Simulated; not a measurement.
The input, for the program:

```yaml
crystal:
  periodic: [false, false, false]
  atoms:
    - {symbol: P, position_ang: [0.000000, 0.000000, 0.000000]}
    - {symbol: P, position_ang: [0.000000, 0.000000, 1.965600]}
basis:
  gaussian: {orbitals: 6-31G}
total_charge: 1
magnetization: {spin_polarized: false, initial_magnetization: 1}
correlation: {method: sc_nevpt2, electrons: outside_noble_gas, active_space: {window: {electrons: 3, orbitals: 3}}}
```

```sh
$ dft run in.yaml --threads 1 --pin off --events-out ev --progress --plain --max-ram 2393MiB
```

Log:

```
280 factors; integrals over basis functions are off by at most 1.5e-4 eV
mean field evaluation 1: about -18530.1832 eV, gradient 2.9e0 eV
mean field evaluation 2: about -18530.1907 eV, gradient 2.9e0 eV
mean field evaluation 4: about -18530.2528 eV, gradient 6.6e-2 eV
mean field evaluation 8: about -18530.2528 eV, gradient 1.8e-5 eV
mean field evaluation 16: about -18530.9002 eV, gradient 2.0e0 eV
mean field evaluation 32: about -18530.2528 eV, gradient 3.7e-4 eV
mean field evaluation 64: about -18529.5476 eV, gradient 7.4e0 eV
a density is far from that of the atoms, so the factors are made again for it
294 factors; integrals over basis functions are off by at most 2.3e-5 eV
mean field evaluation 96: about -18530.9521 eV, gradient 1.9e-1 eV
mean field evaluation 128: about -18530.2531 eV, gradient 1.7e-4 eV
mean field -18530.95301610 eV, -680.9999626107 hartree, gradient 3.1e-6 eV, S^2 0.750000; 11 other end points of the search recorded, 0 dependent functions left out
reference -18530.95301610 eV, -680.9999626107 hartree; 15, 14 occupied and 11, 12 virtual orbitals, 294 factors
state -18531.83488342 eV, -681.0323706370 hartree
state -18531.83488342 eV, -681.0323706370 hartree; corrected -18533.90957501 eV, -681.1086141467 hartree
Total energy: -18533.90957501 eV, -681.1086141467 hartree
```

Natural occupations: 1.8442 1.0000 0.1558.

Ran on 1 thread of Arm Neoverse V1, shared host: 0.87 s wall, 0.13 GiB peak host memory.
